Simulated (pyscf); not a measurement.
Elementary routes open to HO–SiH₃ + HO–AsH₂ in the gas phase (singlet surface):
A. HO–AsH–OH + SiH₄ (O–Si, As–H broken; As–O, H–Si formed)
B. H₃Si–O–AsH₂ + H₂O (As–O, H–O broken; As–O, H–O formed)
C. H₃Si–O–AsH₂ + H₂O (H–O, O–Si broken; O–Si, H–O formed)

Optimised with ωB97X-D3(BJ)/def2-SVP in PySCF.

Q: Rank the routes by free-energy barrier at 600 K, lowest first, for ωB97M-D3(BJ)/def2-TZVP energies (ideal gas, 1 atm, RRHO with modes under 100 cm⁻¹ raised to 100, one conformer, R ln 2 for chiral ones without a mode under 150 cm⁻¹).

A: C (1.92 eV), B (2.22 eV), A (3.34 eV)

Route C is the fastest of these, ahead of the next by 0.31 eV. B and C lead to the same products, which are also the most stable ones here (ΔG = -0.04 eV): the kinetic and the thermodynamic product are the same. At 1200 K C is still the fastest. A: On the reactant side the descent ends in a complex (not fully relaxed), 0.20 eV under the separated species and 2.43 eV under the saddle at ωB97X-D3(BJ)/def2-TZVP. B: On the reactant side the descent ends in a complex (not fully relaxed), 0.30 eV under the separated species and 1.49 eV under the saddle at ωB97X-D3(BJ)/def2-TZVP. On the product side the descent ends in a complex, 0.21 eV under the separated species and 1.57 eV under the saddle at ωB97X-D3(BJ)/def2-TZVP. C: On the reactant side the descent ends in a complex (not fully relaxed), 0.24 eV under the separated species and 1.14 eV under the saddle at ωB97X-D3(BJ)/def2-TZVP. On the product side the descent ends in a complex, 0.19 eV under the separated species and 1.27 eV under the saddle at ωB97X-D3(BJ)/def2-TZVP. Only these routes are compared; each barrier is that of the saddle found, and lower ones may exist. Elements up to Kr have no core potential and no relativistic terms here.
